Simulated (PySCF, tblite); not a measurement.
C3H5FOS.
Atom-mapped SMILES: `[CH3:1][C:2](=[S:3])[O:4][CH2:5][F:6]` (hydrogens: H7, H8, H9 on C1; H10, H11 on C5)

Computed with GFN2-xTB (tblite), gas phase: Langevin dynamics at 400 K from the optimised GFN2-xTB geometry, time step 0.5 fs, friction 0.01 fs⁻¹, 2000 steps. Over the second half of the run the saved frames average 387 K.

Frame at 250 fs, instantaneous temperature 346 K:
```
atom  x, y, z in Å
C1     -1.831   -1.088    0.710
C2     -0.597   -1.063   -0.145
S3     -0.541   -1.589   -1.656
O4      0.406   -0.459    0.564
C5      1.473   -0.020   -0.156
F6      1.179    1.129   -0.821
H7     -1.790   -1.830    1.495
H8     -2.693   -1.308    0.184
H9     -1.902   -0.142    1.350
H10     1.855   -0.793   -0.905
H11     2.208    0.130    0.555
```

Frame at 425 fs, instantaneous temperature 486 K:
```
atom  x, y, z in Å
C1     -1.595   -1.540    1.025
C2     -0.461   -1.244    0.076
S3     -0.766   -1.573   -1.587
O4      0.733   -1.095    0.580
C5      1.778   -0.805   -0.284
F6      1.675    0.310   -0.991
H7     -1.323   -1.173    1.962
H8     -1.924   -2.553    1.041
H9     -2.421   -0.950    0.719
H10     1.865   -1.697   -0.916
H11     2.684   -0.782    0.314
```

Frame at 625 fs, instantaneous temperature 373 K:
```
atom  x, y, z in Å
C1     -1.351   -1.225    0.984
C2     -0.242   -1.505    0.030
S3     -0.598   -2.427   -1.375
O4      0.986   -1.124    0.342
C5      2.070   -1.210   -0.591
F6      2.672   -0.048   -0.577
H7     -1.760   -0.190    1.076
H8     -0.978   -1.471    1.987
H9     -2.139   -1.979    0.754
H10     1.718   -1.448   -1.591
H11     2.756   -1.961   -0.179
```

Frame at 800 fs, instantaneous temperature 276 K:
```
atom  x, y, z in Å
C1     -1.468   -1.045    0.860
C2     -0.540   -1.365   -0.201
S3     -0.666   -2.606   -1.226
O4      0.384   -0.373   -0.312
C5      1.324   -0.554   -1.226
F6      2.251    0.490   -1.137
H7     -2.539   -1.173    0.725
H8     -1.399   -0.026    1.145
H9     -1.262   -1.639    1.768
H10     0.808   -0.602   -2.287
H11     1.976   -1.418   -1.031
```

Frame at 1000 fs, instantaneous temperature 502 K:
```
atom  x, y, z in Å
C1     -1.736   -0.779    0.564
C2     -0.675   -1.260   -0.441
S3     -0.950   -2.576   -1.290
O4      0.349   -0.425   -0.638
C5      1.317   -0.638   -1.671
F6      2.208    0.372   -1.650
H7     -2.180    0.186    0.210
H8     -1.267   -0.331    1.465
H9     -2.563   -1.404    0.715
H10     0.780   -0.541   -2.685
H11     1.866   -1.621   -1.584
```

**Question.** What do single points at PBE0/pcSseg-1 (PySCF, gas phase) give on these frames?

**Answer.** 
| t (fs) | GFN2-xTB E above start (eV) | DFT E above lowest frame (eV) | HOMO (eV) | LUMO (eV) | dipole (D) |
| --- | --- | --- | --- | --- | --- |
| 250 | 0.37 | 0.00 | -6.96 | -1.77 | 2.36 |
| 425 | 0.55 | 0.28 | -6.46 | -1.91 | 3.13 |
| 625 | 0.38 | 0.02 | -6.58 | -1.80 | 1.84 |
| 800 | 0.50 | 0.17 | -7.08 | -1.90 | 1.72 |
| 1000 | 0.47 | 0.13 | -6.82 | -1.50 | 1.00 |

Both levels order the frames alike by energy; measured from each level's lowest frame they differ by 0.10 eV at most. The HOMO–LUMO gap runs from 4.55 to 5.32 eV. These are instantaneous structures, not minima.

**Question.** And the isotropic GIAO shieldings (ppm) from the same runs?

**Answer.** 
| atom | 250 fs | 425 fs | 625 fs | 800 fs | 1000 fs | mean | range |
| --- | --- | --- | --- | --- | --- | --- | --- |
| C1 | 150.8 | 154.2 | 148.2 | 158.9 | 150.6 | 152.5 | 10.7 |
| C2 | -40.9 | -71.3 | -65.2 | -32.1 | -33.8 | -48.7 | 39.2 |
| S3 | 33.3 | -190.5 | -91.4 | -2.0 | 19.6 | -46.2 | 223.8 |
| O4 | 52.4 | 21.8 | 6.1 | 33.9 | 39.9 | 30.8 | 46.3 |
| C5 | 93.5 | 91.0 | 79.4 | 75.2 | 72.2 | 82.3 | 21.3 |
| F6 | 352.5 | 357.1 | 358.4 | 352.1 | 358.8 | 355.8 | 6.7 |
| H7 | 29.0 | 30.8 | 27.8 | 29.1 | 28.3 | 29.0 | 3.0 |
| H8 | 30.2 | 29.0 | 29.0 | 29.9 | 28.4 | 29.3 | 1.8 |
| H9 | 27.8 | 29.2 | 27.2 | 28.8 | 29.7 | 28.5 | 2.5 |
| H10 | 24.0 | 25.0 | 24.4 | 23.9 | 24.4 | 24.3 | 1.1 |
| H11 | 27.4 | 26.0 | 25.6 | 25.3 | 24.5 | 25.8 | 2.9 |

What follows is the cost of the whole dynamics run. Hardware: Arm Neoverse V2, one thread, no GPU, shared host. Cost: 6.7 s, 0.18 GiB resident at most.
